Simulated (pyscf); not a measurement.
9 silicon, germanium or tin steps of one kind (four-centre exchange, closed-shell): barrier in kcal/mol, from the separated reactants or the lowest minimum found. Single points on ωB97X-D3(BJ)/def2-SVP structures (PySCF, gas phase). Functionals in def2-TZVP; the last column is ωB97M-D3(BJ)/def2-TZVP. Rows were drawn at random from the steps of this kind and element class whose saddle was verified and whose references are stable.

```tsv
step	PBE	r²SCAN	PBE0-D3(BJ)	ωB97M-D3(BJ)
F–GeH₃ + HF -> F–GeH₂–F + H₂	27.9	29.4	32.2	34.3
H₃C–SiH₃ + HCl → H₃C–SiH₂–Cl + H₂	28.2	29.5	30.0	33.9
HO–GeH₃ + HF → HO–GeH₂–F + H₂	24.7	26.2	29.2	31.2
GeH₄ + HCl → Cl–GeH₃ + H₂	34.9	36.9	37.3	41.6
SiH₄ + H₂O → HO–SiH₃ + H₂	31.9	33.6	34.7	36.9
HF + F–SiH: [singlet] → F–Si:–F [singlet] + H₂	-6.7	-5.9	-3.0	-0.9
H₃Si–SeH + HF → F–SiH₂–SeH + H₂	22.3	23.8	26.5	28.2
HS–GeH₃ + HF -> F–GeH₂–SH + H₂	28.3	30.1	32.9	35.0
H₃Si–SH + HCl -> HS–SiH₂–Cl + H₂	26.2	28.1	28.6	33.2
```

Differences from the last column (kcal/mol): PBE: mean -6.2, median -6.4, mean size 6.2, lower in 9 of 9; r²SCAN: mean -4.6, median -4.9, mean size 4.6, lower in 9 of 9; PBE0-D3(BJ): mean -2.8, median -2.1, mean size 2.8, lower in 9 of 9. PBE is closest for row 5 (5.0 kcal/mol apart) and farthest for row 9 (7.1 kcal/mol). PBE, r²SCAN and M06-2X carry no added dispersion term. The last column is a level with limits of its own. Each barrier is that of the saddle found. Elements up to Kr have no core potential and no relativistic terms here.
